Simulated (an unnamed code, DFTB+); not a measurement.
# Abstraction of H: C3H6O2 + N2H3 → C3H5O2 + N2H4

Species: C3H6O2 (methyl acetate) `COC(C)=O`, singlet; N2H3 (hydrazinyl radical) `[NH]N`, doublet; C3H5O2 `[CH2]OC(C)=O`, doublet; N2H4 (hydrazine) `NN`, singlet. A radical takes H: the energy is the difference in strength between the C–H bond broken and the N–H bond made.

Shapes, held fixed at every level: PBE0-D4/def2-TZVP. Flexible molecules stand in one conformer, not always the lowest. Programs: unnamed code, DFTB+ 25.1. The zero-point and thermal change to 298 K, harmonic and unscaled (PBE0-D4/def2-TZVP), is -2.1 kJ/mol.

Question: Estimate ΔH(298 K) of this reaction.

Answer: The highest level, CCSD(T)/CBS estimate, gives ΔH(298 K) = +70.4 kJ/mol; the levels span +66.4 to +79.4. The column of differences is taken from that level and isn't an error. No measured value is set beside it here. Open shells run unrestricted. The CBS estimate extrapolates MP2 from def2-TZVPP and def2-QZVPP and adds CCSD(T) − MP2 in the triple-zeta set, cores frozen. Core time is wall time times threads, on shared x86 and Arm servers, and rough.

| level | kind | ΔH(298 K) (kJ/mol) | less CCSD(T)/CBS estimate | core time (sum over the molecules) |
| --- | --- | --- | --- | --- |
| MP2/def2-TZVPP | perturbation theory | +66.4 | -4.0 | – |
| DFTB2 | semi-empirical | +79.4 | +9.0 | – |
| SPW92/def2-TZVPP | LDA | +69.6 | -0.8 | 13 s |
| BHLYP-D4/def2-TZVPP | global hybrid | +76.2 | +5.8 | 32 s |
| wB97M-V/def2-TZVPP | range-separated hybrid | +73.5 | +3.1 | 97 s |
| B2PLYP/def2-TZVPP | double hybrid | +75.1 | +4.7 | 54 s |
| CCSD(T)/def2-TZVPP | coupled cluster or CI | +73.8 | +3.4 | 48 min |
| CCSD/def2-TZVPP | coupled cluster or CI | +73.1 | +2.7 | – |
| CCSD(T)/CBS estimate | coupled cluster or CI | +70.4 | 0.0 | 63 min |

Cost: CCSD(T)/def2-TZVPP single point in the unnamed code (4 runs, 5 to 11 atoms), 2.1 s to 12 min each on 2 to 4 threads. Some hosts were shared, so the times are rough. The unnamed code was a development build.
